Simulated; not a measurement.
Ideal-gas functions of `[MgH][O][SiH3]` at 400 K and 1 bar, from a frequency run at PBE0-D4/def2-TZVP.

Molar mass 72.42 g/mol, point group C3v (symmetry number 3), electronic degeneracy 1, moments of inertia 5.839, 180.106, 180.106 u Å². Harmonic wavenumbers (cm⁻¹, unscaled): 79, 79, 326, 326, 508, 735, 735, 958, 958, 999, 1098, 1669, 2178, 2178, 2192.

Use S(trans) = R[1.5 ln M + 2.5 ln T − 1.1517]; rotational temperatures θ = 24.2544 K / I; S(rot) = R[ln(√π/σ · √(T³/θAθBθC)) + 1.5]; for each mode x = 1.438777 ν̃/T, S = R[x/(eˣ − 1) − ln(1 − e⁻ˣ)] and H = RT x/(eˣ − 1); 1 cm⁻¹ = 0.0119627 kJ/mol; R = 8.31446 J/(mol·K).

**Question.** By hand: the entropy, in J/(mol·K).

**Answer.** Translation 168.4. Rotation: θ = 4.1539, 0.1347, 0.1347 K, giving 93.6. Vibration, mode by mode: 18.80, 18.80, 7.45, 7.45, 4.37, 2.30, 2.30, 1.21, 1.21, 1.08, 0.81, 0.14, 0.03, 0.03, 0.03, in all 66.0. Electronic 0.0. Sum 328.0 J/(mol·K).

**Question.** By hand: H − E and G − E in kJ/mol, counted from the electronic energy.

**Answer.** Zero-point energy ½ × 15018 × 0.0119627 = 89.8; thermal vibration 13.2; translation, rotation and pV give 4 RT = 13.3. H − E = 116.3 kJ/mol, and G − E = 116.3 − 400 × 328.0/1000 = -14.9 kJ/mol.

Vibration gives 20 % of the entropy, 37.6 J/(mol·K) of it from the modes under 150 cm⁻¹: soft modes count most, and the harmonic formula is weakest for them.

Wall times of runs on this molecule (7 atoms): PBE0-D4/def2-TZVP relaxation, 9.5 s; PBE0-D4/def2-TZVP vibrational analysis, 42 s. They ran on 2 threads (processor not recorded). The program was a development build.
